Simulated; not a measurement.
The input, for the program:

```yaml
crystal:
  periodic: [false, false, false]
  atoms:
    - {symbol: Ge, position_ang: [-0.004502, -0.013551, 0.322581]}
    - {symbol: O, position_ang: [-0.053526, 0.118658, -1.443657]}
    - {symbol: H, position_ang: [0.693791, -1.295923, 0.797727]}
    - {symbol: H, position_ang: [0.644901, 1.214184, 0.846258]}
    - {symbol: H, position_ang: [-0.164587, -0.825154, -1.976017]}
basis:
  gaussian: {orbitals: STO-3G}
magnetization: {spin_polarized: false, initial_magnetization: 1}
correlation: {method: sc_nevpt2, electrons: outside_noble_gas, active_space: {window: {electrons: 3, orbitals: 2}, states: [{multiplicity: 2, weights: [0.5, 1, 1]}], root: 0}}
accuracy: high
```

```sh
$ dft run in.yaml --threads 1 --pin off --events-out ev --progress --plain --max-ram 2393MiB
```

Output:

```
382 factors; integrals over basis functions are off by at most 4.2e-9 eV
mean field evaluation 1: about -57884.6237 eV, gradient 1.9e1 eV
mean field evaluation 2: about -57884.6760 eV, gradient 1.9e1 eV
mean field evaluation 4: about -57886.2361 eV, gradient 2.0e0 eV
mean field evaluation 8: about -57886.2686 eV, gradient 5.7e-4 eV
mean field -57886.26861573 eV, -2127.2811349061 hartree, gradient 3.0e-8 eV, S^2 0.750000; 0 other end points of the search recorded, 0 dependent functions left out
reference -57886.26861573 eV, -2127.2811349061 hartree; 22, 21 occupied and 4, 5 virtual orbitals, 382 factors
Error: 3 states are sought, and the space of determinants holds 2 states of this symmetry and spin
```

The run gave no result to rely on (stopped by an error).

Ran on 1 thread of Arm Neoverse V2, shared host: 0.18 s wall, 0.19 GiB peak host memory.
